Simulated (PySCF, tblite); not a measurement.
# GeH₂F₂: Lewis adducts, part 2 of 4

tblite 0.8.0 and PySCF 2.14.0. Atoms count from 0. The steps go on from the part before.

## 16. Harmonic vibrations (GeH3F2−): B3LYP/6-31G*

What the job is given:

```
{"job": {"xc": "B3LYP", "basis": "6-31G*", "grid": 2, "kind": "hessian"}, "charge": -1, "multiplicity": 1}
F     -1.152206     1.347832    -0.125814
Ge    -0.248894    -0.217420    -0.036547
F      1.269597     0.837135    -0.024799
H      0.193192    -0.854378     1.356487
H      0.261375    -0.946007    -1.358234
H     -1.711508    -0.987753    -0.043074
```

What it wrote:

```text
coarse grid: 25432 points
cycle   1  E = -2278.1277071179  dE = -6.426e-01  |g| = 1.036e+00  |ddm| = 2.060e+00
cycle   2  E = -2277.7243493317  dE =  4.034e-01  |g| = 1.882e+00  |ddm| = 2.260e+00
cycle   3  E = -2278.2956278066  dE = -5.713e-01  |g| = 9.167e-02  |ddm| = 1.622e+00
cycle   4  E = -2278.2968273103  dE = -1.200e-03  |g| = 5.297e-02  |ddm| = 1.063e-01
cycle   5  E = -2278.2971230135  dE = -2.957e-04  |g| = 1.751e-02  |ddm| = 3.709e-02
cycle   6  E = -2278.2971764118  dE = -5.340e-05  |g| = 4.175e-03  |ddm| = 1.520e-02
cycle   7  E = -2278.2971790126  dE = -2.601e-06  |g| = 5.512e-04  |ddm| = 3.449e-03
final grid: 52368 points
cycle   8  E = -2278.2971575713  dE = -4.189e-08  |g| = 7.604e-04  |ddm| = 1.694e-03
cycle   9  E = -2278.2971575307  dE =  4.065e-08  |g| = 9.809e-04  |ddm| = 1.346e-03
cycle  10  E = -2278.2971576607  dE = -1.301e-07  |g| = 1.010e-04  |ddm| = 6.729e-04
cycle  11  E = -2278.2971576627  dE = -1.948e-09  |g| = 2.130e-05  |ddm| = 9.866e-05
cycle  12  E = -2278.2971576628  dE = -6.639e-11  |g| = 1.579e-06  |ddm| = 1.880e-05
converged SCF energy = -2278.2971576628

mode    cm-1
  1     256.9
  2     287.7
  3     515.1
  4     587.0
  5     663.3
  6     666.5
  7     842.0
  8    1013.5
  9    1026.2
 10    1616.8
 11    1876.5
 12    1881.5
ZPE 67.188  H(298)-E 81.537  G(298)-E -5.610 kJ/mol  S 292.29 J/(mol K)
```

Run time: 59 s. Hardware: 1 thread of AMD EPYC, shared host; peak memory 0.91 GiB.

Zero-point energy 67.19 kJ/mol (xTB gave 57.61).

## 17. Single point (GeH₃F₂−): wB97X-D3(BJ)/ma-def2-TZVP

Geometry: B3LYP/6-31G*.

Settings changed since step 16:

```diff
@@ -1,2 +1,2 @@
-{"job": {"xc": "B3LYP", "basis": "6-31G*", "grid": 2, "kind": "hessian"}, "charge": -1, "multiplicity": 1}
+{"job": {"kind": "sp", "xc": "wB97X", "basis": "ma-def2-TZVP", "d3": "d3bj", "grid": 2}, "charge": -1, "multiplicity": 1}
 F     -1.152206     1.347832    -0.125814
```

What it wrote:

```text
coarse grid: 25432 points
cycle   1  E = -2278.4841742745  dE = -8.611e-01  |g| = 1.063e+00  |ddm| = 1.684e+00
cycle   2  E = -2278.4133266460  dE =  7.085e-02  |g| = 1.375e+00  |ddm| = 1.079e+00
cycle   3  E = -2278.6427175361  dE = -2.294e-01  |g| = 5.895e-02  |ddm| = 5.337e-01
cycle   4  E = -2278.6430329284  dE = -3.154e-04  |g| = 3.800e-02  |ddm| = 6.112e-02
cycle   5  E = -2278.6432085050  dE = -1.756e-04  |g| = 4.391e-03  |ddm| = 2.667e-02
cycle   6  E = -2278.6432138334  dE = -5.328e-06  |g| = 2.870e-03  |ddm| = 9.433e-03
final grid: 52368 points
cycle   7  E = -2278.6433675608  dE = -1.450e-07  |g| = 3.427e-03  |ddm| = 3.426e-03
cycle   8  E = -2278.6433667802  dE =  7.806e-07  |g| = 4.243e-03  |ddm| = 2.846e-03
cycle   9  E = -2278.6433691442  dE = -2.364e-06  |g| = 1.182e-04  |ddm| = 1.524e-03
cycle  10  E = -2278.6433691479  dE = -3.699e-09  |g| = 6.150e-05  |ddm| = 1.724e-04
converged SCF energy = -2278.6433691479
```

Run time: 11 s. Hardware: 1 thread of AMD EPYC, shared host.

## 18. Single point (GeH₃F₂−): wB97X-D3(BJ)/ma-def2-TZVP in methanol

Geometry: B3LYP/6-31G*.

What the job is given:

```
{"job": {"kind": "sp", "xc": "wB97X", "basis": "ma-def2-TZVP", "d3": "d3bj", "grid": 2, "solvent": "methanol"}, "charge": -1, "multiplicity": 1}
F     -1.152206     1.347832    -0.125814
Ge    -0.248894    -0.217420    -0.036547
F      1.269597     0.837135    -0.024799
H      0.193192    -0.854378     1.356487
H      0.261375    -0.946007    -1.358234
H     -1.711508    -0.987753    -0.043074
```

What it wrote:

```text
final grid: 52368 points
cycle   1  E = -2278.7331654424  dE = -9.626e-04  |g| = 1.895e-02  |ddm| = 1.370e-01
cycle   2  E = -2278.7332570416  dE = -9.160e-05  |g| = 1.751e-02  |ddm| = 4.421e-02
cycle   3  E = -2278.7333033868  dE = -4.635e-05  |g| = 3.509e-03  |ddm| = 1.131e-02
cycle   4  E = -2278.7333117013  dE = -8.315e-06  |g| = 1.322e-03  |ddm| = 1.502e-02
cycle   5  E = -2278.7333120505  dE = -3.492e-07  |g| = 3.549e-04  |ddm| = 1.939e-03
cycle   6  E = -2278.7333121294  dE = -7.890e-08  |g| = 1.046e-04  |ddm| = 1.147e-03
cycle   7  E = -2278.7333121397  dE = -1.033e-08  |g| = 6.691e-05  |ddm| = 4.121e-04
cycle   8  E = -2278.7333121413  dE = -1.576e-09  |g| = 2.042e-05  |ddm| = 1.237e-04
converged SCF energy = -2278.7333121413
```

It took 7.2 s on 1 thread of AMD EPYC, shared host.

## 19. Single point (GeH₂F₂): wB97X-D3(BJ)/ma-def2-TZVP in methanol

Geometry: B3LYP/6-31G*.

What the job is given:

```
{"job": {"kind": "sp", "xc": "wB97X", "basis": "ma-def2-TZVP", "d3": "d3bj", "grid": 2, "solvent": "methanol"}, "charge": 0, "multiplicity": 1}
F     -1.271345     1.092478    -0.057923
Ge    -0.008146    -0.098097    -0.002303
F      1.475353     0.802251    -0.059211
H     -0.080011    -0.815733     1.361180
H     -0.100444    -0.959963    -1.278389
```

What it wrote:

```text
final grid: 46992 points
cycle   1  E = -2278.0264822936  dE = -8.129e-04  |g| = 2.180e-02  |ddm| = 9.604e-02
cycle   2  E = -2278.0265446728  dE = -6.238e-05  |g| = 2.213e-02  |ddm| = 3.178e-02
cycle   3  E = -2278.0266122062  dE = -6.753e-05  |g| = 3.167e-03  |ddm| = 1.061e-02
cycle   4  E = -2278.0266177805  dE = -5.574e-06  |g| = 1.231e-03  |ddm| = 9.435e-03
cycle   5  E = -2278.0266181176  dE = -3.371e-07  |g| = 3.825e-04  |ddm| = 2.268e-03
cycle   6  E = -2278.0266181385  dE = -2.092e-08  |g| = 5.941e-05  |ddm| = 3.764e-04
cycle   7  E = -2278.0266181403  dE = -1.856e-09  |g| = 9.178e-06  |ddm| = 1.459e-04
converged SCF energy = -2278.0266181403
```

Run time: 4.9 s. Hardware: 1 thread of AMD EPYC, shared host.

## 20. Single point (H−): wB97X-D3(BJ)/aug-cc-pVQZ in methanol

Geometry: atom.

What the job is given:

```
{"job": {"kind": "sp", "xc": "wB97X", "basis": "aug-cc-pVQZ", "d3": "d3bj", "grid": 2, "solvent": "methanol"}, "charge": -1, "multiplicity": 1}
H      0.000000     0.000000     0.000000
```

What it wrote:

```text
final grid: 5376 points
cycle   1  E = -0.6588836802  dE = -2.466e-02  |g| = 6.422e-02  |ddm| = 5.369e-01
cycle   2  E = -0.6625779684  dE = -3.694e-03  |g| = 2.312e-02  |ddm| = 2.412e-01
cycle   3  E = -0.6633055875  dE = -7.276e-04  |g| = 2.185e-03  |ddm| = 1.383e-01
cycle   4  E = -0.6633140246  dE = -8.437e-06  |g| = 1.073e-04  |ddm| = 1.545e-02
cycle   5  E = -0.6633140287  dE = -4.109e-09  |g| = 1.409e-05  |ddm| = 4.350e-04
converged SCF energy = -0.6633140287
```

Run time: 0.11 s. Hardware: 1 thread of AMD EPYC, shared host.

## 21. Geometry optimisation with GFN2-xTB

This step treats GeH₂F₃−, `[F][GeH2-]([F])[F]`.

What the job is given:

```
{"job": {"kind": "relax", "xc": "GFN2-xTB", "basis": "xTB"}, "charge": -1, "multiplicity": 1}
F     -1.255100     1.086400    -0.063200
Ge    -0.018900    -0.089400    -0.025300
F      1.492800     0.794600    -0.056000
H     -0.082500    -0.801100     1.340600
H     -0.103700    -0.963800    -1.267100
F     -1.651800    -0.970500    -0.185300
```

What it wrote:

```text
step      E/eV     max force
  0    -475.31062    3.202
  1    -475.72578    2.429
  2    -476.36367    1.016
  3    -476.50145    0.813
  4    -476.55761    0.722
  5    -476.58156    0.666
  6    -476.60457    0.498
  7    -476.61828    0.487
  8    -476.62852    0.432
  9    -476.63362    0.230
 10    -476.63527    0.106
 11    -476.63596    0.076
 12    -476.63660    0.069
 13    -476.63730    0.078
 14    -476.63785    0.081
 15    -476.63828    0.079
 16    -476.63878    0.088
 17    -476.63959    0.081
 18    -476.64059    0.084
 19    -476.64140    0.080
 20    -476.64186    0.062
 21    -476.64213    0.055
 22    -476.64238    0.054
 23    -476.64259    0.045
 24    -476.64271    0.031
 25    -476.64279    0.036
 26    -476.64287    0.033
 27    -476.64296    0.030
 28    -476.64302    0.021
 29    -476.64305    0.016
 30    -476.64307    0.018
 31    -476.64311    0.023
 32    -476.64318    0.041
 33    -476.64329    0.049
 34    -476.64338    0.032
 35    -476.64341    0.010
 36    -476.64342    0.009
```

The steps of the relaxation: (not every step is listed)

```csv
step,energy from step 0 (eV),largest force (eV/Å)
0,0.0000,3.2018
1,-0.4152,2.4291
2,-1.0531,1.0161
3,-1.1908,0.8129
4,-1.2470,0.7221
5,-1.2709,0.6659
6,-1.2940,0.4981
7,-1.3077,0.4867
8,-1.3179,0.4323
10,-1.3247,0.1058
12,-1.3260,0.0686
14,-1.3272,0.0810
16,-1.3282,0.0879
18,-1.3300,0.0842
20,-1.3312,0.0625
22,-1.3318,0.0542
24,-1.3321,0.0314
26,-1.3323,0.0326
28,-1.3324,0.0207
30,-1.3325,0.0180
31,-1.3325,0.0235
32,-1.3326,0.0411
33,-1.3327,0.0485
34,-1.3328,0.0318
35,-1.3328,0.0105
36,-1.3328,0.0093
```

Distances of close pairs at the start and the end, largest changes first:

```csv
bond,before (Å),after (Å),change (Å)
Ge1–F2,1.751,1.918,+0.166
Ge1–F5,1.862,1.919,+0.057
F0–Ge1,1.706,1.763,+0.056
Ge1–H3,1.542,1.498,-0.044
Ge1–H4,1.521,1.498,-0.023
```

The next job starts from the end point, and lists it.

## 22. Harmonic vibrations with GFN2-xTB

What the job is given:

```
{"job": {"kind": "ir", "xc": "GFN2-xTB", "basis": "xTB"}, "charge": -1, "multiplicity": 1}
F     -1.111033     1.289199    -0.115952
Ge    -0.225396    -0.232820    -0.038610
F      1.452884     0.695119    -0.010207
H      0.014885    -0.684511     1.369220
H      0.106259    -0.767215    -1.397918
F     -1.856751    -1.243638    -0.062865
```

What it wrote:

```text
mode    cm-1     km/mol
  1      97.1     12.45
  2     180.5     38.26
  3     212.9      0.63
  4     312.9    362.75
  5     319.8      0.83
  6     424.3    128.22
  7     438.7    111.83
  8     578.8    215.12
  9     833.4      0.00
 10     854.1    168.56
 11    1870.6     90.02
 12    1936.3    866.39
ZPE 48.207  H(298)-E 67.418  G(298)-E -29.539 kJ/mol  S 325.20 J/(mol K)
```

The strongest bands and the atoms that carry them (share of the mass-weighted mode):

```csv
cm⁻¹,km/mol,atoms
180,38.3,"F2 32 %, F5 32 %, Ge1 27 %"
313,362.8,"Ge1 39 %, F5 32 %, F2 26 %"
424,128.2,"F0 77 %, Ge1 21 %"
439,111.8,"H3 42 %, H4 41 %"
579,215.1,"H4 47 %, H3 46 %"
854,168.6,"H3 49 %, H4 48 %"
1871,90.0,"H3 51 %, H4 49 %"
1936,866.4,"H4 50 %, H3 48 %"
```

## 23. Relaxing the molecule at B3LYP/6-31G*

This step treats GeH2F3−, `[F][GeH2-]([F])[F]`.

Settings changed since step 22:

```diff
@@ -1,2 +1,2 @@
-{"job": {"kind": "ir", "xc": "GFN2-xTB", "basis": "xTB"}, "charge": -1, "multiplicity": 1}
+{"job": {"xc": "B3LYP", "basis": "6-31G*", "grid": 1, "kind": "geom"}, "charge": -1, "multiplicity": 1}
 F     -1.111033     1.289199    -0.115952
```

What it wrote:

```text
step   0  E = -2377.60004961  max force = 0.019671
step   1  E = -2377.60646261  max force = 0.009831
step   2  E = -2377.60711536  max force = 0.002051
step   3  E = -2377.60716519  max force = 0.001108
step   4  E = -2377.60719820  max force = 0.001156
step   5  E = -2377.60721079  max force = 0.000845
step   6  E = -2377.60721710  max force = 0.000273
optimisation converged
```

Wall time 36 s (1 thread of AMD EPYC, shared host).

Relaxation path:

```csv
step,energy from step 0 (eV),largest force component (eV/Å)
0,0.0000,1.0115
1,-0.1745,0.5055
2,-0.1923,0.1055
3,-0.1936,0.0570
4,-0.1945,0.0594
5,-0.1949,0.0435
6,-0.1950,0.0140
```

Close pairs (by a distance rule), those that changed most:

```csv
bond,before (Å),after (Å),change (Å)
Ge1–H4,1.498,1.576,+0.078
Ge1–F5,1.919,1.841,-0.078
Ge1–H3,1.498,1.576,+0.078
Ge1–F2,1.918,1.841,-0.077
F0–Ge1,1.763,1.784,+0.021
```

The next job starts from the end point, and lists it.

```csv
at the end point,value
point group (found at 0.08 Å tolerance),C2v
"rotational constants (GHz, main isotopes)","8.873, 3.808, 2.780"
```

## 24. Harmonic vibrations (GeH2F3−): B3LYP/6-31G*

What the job is given:

```
{"job": {"xc": "B3LYP", "basis": "6-31G*", "grid": 2, "kind": "hessian"}, "charge": -1, "multiplicity": 1}
F     -1.093105     1.350204    -0.097907
Ge    -0.238230    -0.214542    -0.040904
F      1.361190     0.697651    -0.026229
H      0.075545    -0.819351     1.380117
H      0.145575    -0.890867    -1.411565
F     -1.870306    -1.066601    -0.059667
```

What it wrote:

```text
coarse grid: 28264 points
cycle   1  E = -2377.3641276480  dE = -5.153e-01  |g| = 1.242e+00  |ddm| = 2.150e+00
cycle   2  E = -2376.7992695548  dE =  5.649e-01  |g| = 2.245e+00  |ddm| = 2.661e+00
cycle   3  E = -2377.6048215595  dE = -8.056e-01  |g| = 1.158e-01  |ddm| = 1.891e+00
cycle   4  E = -2377.6057682614  dE = -9.467e-04  |g| = 9.701e-02  |ddm| = 1.512e-01
cycle   5  E = -2377.6071727979  dE = -1.405e-03  |g| = 1.580e-02  |ddm| = 6.827e-02
cycle   6  E = -2377.6072156425  dE = -4.284e-05  |g| = 3.410e-03  |ddm| = 1.242e-02
cycle   7  E = -2377.6072170384  dE = -1.396e-06  |g| = 5.748e-04  |ddm| = 2.609e-03
final grid: 58600 points
cycle   8  E = -2377.6071457655  dE = -3.787e-08  |g| = 7.662e-04  |ddm| = 1.465e-03
cycle   9  E = -2377.6071456859  dE =  7.955e-08  |g| = 1.072e-03  |ddm| = 1.287e-03
cycle  10  E = -2377.6071458483  dE = -1.623e-07  |g| = 1.357e-04  |ddm| = 7.441e-04
cycle  11  E = -2377.6071458511  dE = -2.810e-09  |g| = 1.455e-05  |ddm| = 1.024e-04
cycle  12  E = -2377.6071458511  dE = -3.547e-11  |g| = 3.710e-06  |ddm| = 1.639e-05
converged SCF energy = -2377.6071458511

mode    cm-1
  1     179.0
  2     194.9
  3     306.4
  4     507.4
  5     548.5
  6     592.7
  7     639.3
  8     744.7
  9     907.6
 10    1002.9
 11    1947.9
 12    1958.5
ZPE 57.001  H(298)-E 73.414  G(298)-E -18.004 kJ/mol  S 306.62 J/(mol K)
```

Wall time 98 s (1 thread of AMD EPYC, shared host); peak memory 1.2 GiB.

Zero-point energy 57.00 kJ/mol (xTB gave 48.21).

## 25. Single point (GeH2F3−): wB97X-D3(BJ)/ma-def2-TZVP

Geometry: B3LYP/6-31G*.

Settings changed since step 24:

```diff
@@ -1,2 +1,2 @@
-{"job": {"xc": "B3LYP", "basis": "6-31G*", "grid": 2, "kind": "hessian"}, "charge": -1, "multiplicity": 1}
+{"job": {"kind": "sp", "xc": "wB97X", "basis": "ma-def2-TZVP", "d3": "d3bj", "grid": 2}, "charge": -1, "multiplicity": 1}
 F     -1.093105     1.350204    -0.097907
```

What it wrote:

```text
coarse grid: 28264 points
cycle   1  E = -2377.7948056169  dE = -7.685e-01  |g| = 1.233e+00  |ddm| = 1.763e+00
cycle   2  E = -2377.6961820397  dE =  9.862e-02  |g| = 1.611e+00  |ddm| = 1.287e+00
cycle   3  E = -2378.0148781860  dE = -3.187e-01  |g| = 6.160e-02  |ddm| = 6.326e-01
cycle   4  E = -2378.0152252849  dE = -3.471e-04  |g| = 4.470e-02  |ddm| = 6.261e-02
cycle   5  E = -2378.0154834714  dE = -2.582e-04  |g| = 6.118e-03  |ddm| = 2.493e-02
cycle   6  E = -2378.0154932826  dE = -9.811e-06  |g| = 3.610e-03  |ddm| = 9.677e-03
cycle   7  E = -2378.0154953716  dE = -2.089e-06  |g| = 7.564e-04  |ddm| = 2.792e-03
final grid: 58600 points
cycle   8  E = -2378.0156521364  dE = -5.635e-07  |g| = 7.273e-04  |ddm| = 2.024e-03
cycle   9  E = -2378.0156521420  dE = -5.633e-09  |g| = 8.280e-04  |ddm| = 6.985e-04
cycle  10  E = -2378.0156522244  dE = -8.232e-08  |g| = 6.481e-05  |ddm| = 3.380e-04
cycle  11  E = -2378.0156522271  dE = -2.713e-09  |g| = 4.098e-05  |ddm| = 1.442e-04
converged SCF energy = -2378.0156522271
```

Run time: 15 s. Hardware: 1 thread of AMD EPYC, shared host.

## 26. Single point (F−): wB97X-D3(BJ)/ma-def2-TZVP

Geometry: atom.

What the job is given:

```
{"job": {"kind": "sp", "xc": "wB97X", "basis": "ma-def2-TZVP", "d3": "d3bj", "grid": 2}, "charge": -1, "multiplicity": 1}
F      0.000000     0.000000     0.000000
```

What it wrote:

```text
coarse grid: 1088 points
cycle   1  E = -99.7557400434  dE = -1.675e-01  |g| = 8.588e-01  |ddm| = 3.142e-01
cycle   2  E = -99.5238041199  dE =  2.319e-01  |g| = 1.560e+00  |ddm| = 1.054e+00
cycle   3  E = -99.8983767673  dE = -3.746e-01  |g| = 3.705e-02  |ddm| = 6.287e-01
cycle   4  E = -99.8984817645  dE = -1.050e-04  |g| = 2.227e-02  |ddm| = 2.067e-02
cycle   5  E = -99.8985418293  dE = -6.006e-05  |g| = 2.316e-03  |ddm| = 7.109e-03
cycle   6  E = -99.8985426133  dE = -7.840e-07  |g| = 4.470e-04  |ddm| = 1.677e-03
final grid: 11608 points
cycle   7  E = -99.9019326177  dE = -6.035e-06  |g| = 5.580e-03  |ddm| = 4.595e-03
cycle   8  E = -99.9019292089  dE =  3.409e-06  |g| = 7.401e-03  |ddm| = 4.338e-03
cycle   9  E = -99.9019366312  dE = -7.422e-06  |g| = 1.349e-04  |ddm| = 2.555e-03
cycle  10  E = -99.9019366339  dE = -2.628e-09  |g| = 1.018e-05  |ddm| = 5.765e-05
converged SCF energy = -99.9019366339
```

Wall time 0.42 s (1 thread of AMD EPYC, shared host).

## 27. Single point (GeH₂F₃−): wB97X-D3(BJ)/ma-def2-TZVP in methanol

Geometry: B3LYP/6-31G*.

What the job is given:

```
{"job": {"kind": "sp", "xc": "wB97X", "basis": "ma-def2-TZVP", "d3": "d3bj", "grid": 2, "solvent": "methanol"}, "charge": -1, "multiplicity": 1}
F     -1.093105     1.350204    -0.097907
Ge    -0.238230    -0.214542    -0.040904
F      1.361190     0.697651    -0.026229
H      0.075545    -0.819351     1.380117
H      0.145575    -0.890867    -1.411565
F     -1.870306    -1.066601    -0.059667
```

What it wrote:

```text
final grid: 58600 points
cycle   1  E = -2378.1053212545  dE = -8.216e-04  |g| = 1.899e-02  |ddm| = 1.358e-01
cycle   2  E = -2378.1054047147  dE = -8.346e-05  |g| = 1.753e-02  |ddm| = 4.515e-02
cycle   3  E = -2378.1054509156  dE = -4.620e-05  |g| = 3.530e-03  |ddm| = 1.174e-02
cycle   4  E = -2378.1054588434  dE = -7.928e-06  |g| = 1.536e-03  |ddm| = 1.527e-02
cycle   5  E = -2378.1054592463  dE = -4.029e-07  |g| = 3.135e-04  |ddm| = 2.424e-03
cycle   6  E = -2378.1054592869  dE = -4.054e-08  |g| = 9.972e-05  |ddm| = 8.714e-04
cycle   7  E = -2378.1054592901  dE = -3.240e-09  |g| = 6.338e-05  |ddm| = 2.349e-04
converged SCF energy = -2378.1054592901
```

It took 11 s on 1 thread of AMD EPYC, shared host.

## 28. Single point (F−): wB97X-D3(BJ)/ma-def2-TZVP in methanol

Geometry: atom.

What the job is given:

```
{"job": {"kind": "sp", "xc": "wB97X", "basis": "ma-def2-TZVP", "d3": "d3bj", "grid": 2, "solvent": "methanol"}, "charge": -1, "multiplicity": 1}
F      0.000000     0.000000     0.000000
```

What it wrote:

```text
final grid: 11608 points
cycle   1  E = -100.0376707611  dE = -1.118e-03  |g| = 3.716e-02  |ddm| = 9.904e-02
cycle   2  E = -100.0376441727  dE =  2.659e-05  |g| = 4.318e-02  |ddm| = 3.471e-02
cycle   3  E = -100.0379003395  dE = -2.562e-04  |g| = 3.553e-03  |ddm| = 1.576e-02
cycle   4  E = -100.0379038143  dE = -3.475e-06  |g| = 9.320e-05  |ddm| = 6.146e-03
cycle   5  E = -100.0379038157  dE = -1.326e-09  |g| = 6.088e-06  |ddm| = 6.867e-05
converged SCF energy = -100.0379038157
```

Run time: 0.26 s. Hardware: 1 thread of AMD EPYC, shared host.

(Continued in part 3 of 4.)
